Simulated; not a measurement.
# What each rung costs, and what it gives

The pair of HCl (SMILES Cl, atoms 1–2) and OCS (SMILES O=C=S, atoms 3–5), both closed shells, in one local arrangement (a lower one may exist), relaxed at PBE0-D4/def2-TZVP:

```
5
angstrom
Cl -0.1435 -0.0754 -2.9350
H 0.1375 0.2467 -1.7265
O 0.3702 0.4681 0.4371
C 0.0392 -0.0039 1.4385
S -0.4035 -0.6354 2.7860
```

Interaction energies are counterpoise-corrected; the time is that of the whole pair.

Program: an electronic-structure code. Basis: as named in each row. Cores are frozen in the correlated methods. B3LYP uses VWN-RPA correlation. Extrapolation: Hartree–Fock as exp(−7.88 √X), correlation as X^−2.97.

Times are rough, for one single point on 2 threads of a shared host (Arm Neoverse V1).

The estimate by CCSD(T) at an estimated basis limit (MP2 extrapolated from triple and quadruple zeta, plus CCSD(T) − MP2 in triple zeta) is -1.90 kcal/mol.

```csv
method,basis,time (s),interaction energy (kcal/mol),method less estimate
HF,STO-3G,under 1,-1.12,0.78
PBE-D4,STO-3G,under 1,-2.95,-1.05
SPW92,def2-SVP,under 1,-3.02,-1.12
PBE-D4,def2-SVP,under 1,-2.05,-0.15
B3LYP-D4,6-31G,under 1,-2.73,-0.83
PBE0-D4,def2-SVP,1,-2.09,-0.19
CCSD(T),def2-SVP,2,-1.30,0.60
PBE-D4,def2-TZVPPD,2,-2.03,-0.13
revPBE-D4,def2-TZVPPD,2,-1.65,0.25
BLYP-D4,def2-TZVPPD,3,-1.88,0.02
HSE06-D4,def2-TZVPPD,3,-1.95,-0.05
B3LYP-D4,def2-TZVPPD,4,-2.00,-0.10
PBE0-D4,def2-TZVPPD,4,-1.94,-0.04
wB97M-V,def2-SVP,4,-1.88,0.02
r2SCAN-D4,def2-TZVPPD,5,-1.75,0.15
B2PLYP,def2-TZVPPD,6,-1.53,0.37
B97M-V,def2-TZVPPD,9,-1.85,0.05
wB97X-V,def2-TZVPPD,9,-1.71,0.19
wB97M-V,def2-TZVPPD,11,-1.70,0.20
MP2,def2-QZVPPD,18,-1.96,-0.06
CCSD(T),def2-TZVPPD,72,-1.68,0.22
```

The T1 diagnostic stays at or below 0.021.
